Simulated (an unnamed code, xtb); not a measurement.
## Isomers of C2H2FS in order of energy

9 gas-phase structures of C2H2FS, found in a search over its isomers (lower ones may exist). Each was relaxed with GFN2-xTB; where two conformers were screened, the lower at r2SCAN-D4/def2-SVP is listed:

A. `F/C=C/[S]`, a doublet
B. `F[C@H]1[CH]S1`, a doublet
C. `F/[C]=C\S`, a doublet
D. `C=C(F)[S]`, a doublet
E. `FC[C]=S`, a doublet
F. `F/C=C\[S]`, a doublet
G. `F[C]1CS1`, a doublet
H. `F/C=[C]\S`, a doublet
I. `F/C=[C]/S`, a doublet

Question: Which do you expect lowest at r2SCAN-D4/def2-SVP, and how would the others follow?

Answer: Calculated order at r2SCAN-D4/def2-SVP: D (0.000), A (0.029), F (0.091), E (0.740), B (0.925), G (1.041), H (1.337), I (1.350), C (1.636) eV. Less than 1 kcal/mol parts D and A; H and I, so the order within those pairs means little.

Energies above the lowest of each column, in eV; the last columns are at PBE0-D3(BJ)/def2-SVP geometries and were run for some of them only (a dash: not run or not comparable):

| structure | GFN2-xTB | HF/STO-3G | r2SCAN-D4/def2-SVP | PBE0-D3(BJ)/def2-SVP | CCSD(T)/def2-SVP |
| --- | --- | --- | --- | --- | --- |
| D | 0.068 | 0.000 | 0.000 | 0.000 | 0.000 |
| A | 0.000 | 0.105 | 0.029 | 0.009 | 0.020 |
| F | 0.101 | 0.106 | 0.091 | 0.067 | 0.081 |
| E | 0.848 | 1.298 | 0.740 | 0.807 | – |
| B | 0.919 | 1.481 | 0.925 | – | – |
| G | 0.981 | 1.176 | 1.041 | – | – |
| H | 1.400 | 1.737 | 1.337 | – | – |
| I | 1.420 | 1.760 | 1.350 | – | – |
| C | 1.657 | 1.697 | 1.636 | – | – |

CCSD(T)/def2-SVP has A and D within 1 kcal/mol of each other at the bottom, and every level picks one of them. Flexible structures stand in one conformer each, not always the lowest. Frequencies (PBE0-D3(BJ)/def2-SVP) were run for A, D, F alone. Open shells are spin-unrestricted, some with notable spin contamination.

Over these structures GFN2-xTB departs from r2SCAN-D4/def2-SVP by 0.044 eV on average once a common shift is removed. The r2SCAN-D4/def2-SVP energy: about 6.9 s on a shared host (unnamed code).

Hardware used for the timed runs behind this: one thread of AMD EPYC (Zen 3). The machines were shared with other jobs. The unnamed code was a development build.
